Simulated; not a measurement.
System: cubic perovskite KNbO3 (cubic high-temperature phase). Method: PBEsol-D3(BJ) (plane waves, PAW).

Output (set-up and result lines):

```
Crystal: 5 atoms, lattice volume = 66.090 Å³
Basis set: ecut = 520 eV, 1791 PW (Γ), exchange–correlation on 64×64×64 points (8 copies of the dense FFT grid, shifted against one another)
Bands: 25, of which v1, the nominal top of the filled ones, is band 20 counted from 1 (19 counted from 0)
Symmetry: 48 space group operations
Space group: Pm-3m (ITA 221), of the structure as read, at distance tolerance 4.0e-5 Å
k-points: 35 of 512
Functional: x = pbesol(κ = 0.804, μ = 0.12345679012345678), c = pbesol(β = 0.046)
SCF iter   1: F=—  HF=-7700.389877 eV  |F-HF|=—  |Δ(HF+E_count)|=         —  Δρ=1.62e-2  dr2=1.50e-1
SCF iter   2: F=—  HF=-7700.362665 eV  |F-HF|=—  |Δ(HF+E_count)|=   2.72e-2  Δρ=6.06e-3  dr2=2.44e-2
  ...
SCF iter   7: F=—  HF=-7700.357825 eV  |F-HF|=—  |Δ(HF+E_count)|=   1.03e-6  Δρ=4.02e-6  dr2=9.56e-9
SCF iter   8: F=-7700.357825 eV  HF=-7700.357825 eV  |F-HF|=1.09e-11  |Δ(HF+E_count)|=   6.79e-9  Δρ=8.49e-7  dr2=4.06e-10
SCF 1 converged in 8 iterations: F = -7700.357825 eV  dr2 = 4.06e-10
SCF converged after 8 iterations
Free energy (F): -7700.357825 eV
Internal energy: -7700.357825 eV  (E = F + TS)
E sigma→0 (E₀):  -7700.357825 eV
Fermi energy:    8.588275 eV
--- Forces (eV/Å), atoms counted from 1 ---
  atom   1  K     -0.00000000     0.00000000     0.00000000
  atom   2  Nb     0.00000000     0.00000000    -0.00000000
  atom   3  O      0.00000000    -0.00000000     0.00000000
  atom   4  O      0.00000000    -0.00000000     0.00000000
  atom   5  O      0.00000000    -0.00000000     0.00000000
--- Stress (GPa, compression-positive) ---
      -10.126762      -0.000000       0.000000
        0.000000     -10.126762       0.000000
        0.000000       0.000000     -10.126762
  P = ⅓ Tr σ = -10.1268 GPa (-101.268 kbar)
```

Write an input file that could have produced this run (the log leaves some choices open).

Several could match; the one computed here: 
Input:
```yaml
crystal:
  lattice:
    - [4.0430757871, 0.0, 0.0]
    - [0.0, 4.0430757871, 0.0]
    - [0.0, 0.0, 4.0430757871]
  atoms:
    - { symbol: K, position: [0.0, 0.0, 0.0] }
    - { symbol: Nb, position: [0.5, 0.5, 0.5] }
    - { symbol: O, position: [0.5, 0.0, 0.5] }
    - { symbol: O, position: [0.0, 0.5, 0.5] }
    - { symbol: O, position: [0.5, 0.5, 0.0] }
basis:
  ecutwfc: 520
  ecutrho_ratio: 4
  xc_grid: 2
kpoints:
  mp_grid: { grid: [8, 8, 8] }
hamiltonian:
  xc: pbesol
  dispersion: d3bj
  pseudopotentials: { kind: paw }
scf:
  occupations: { method: fermi_dirac, width: 0.01 }
  convergence: { dr2_threshold: 0.0000000005 }
output:
  forces: true
  stress: true
  eigenvalues: true
```

The cell is one volume of an energy–volume scan, off the minimum.

The PAW data were made under PBE.

Note: held by symmetry at 0 K, a high-temperature phase can be a saddle point.

Cost on a shared machine: very roughly 5 core-seconds.
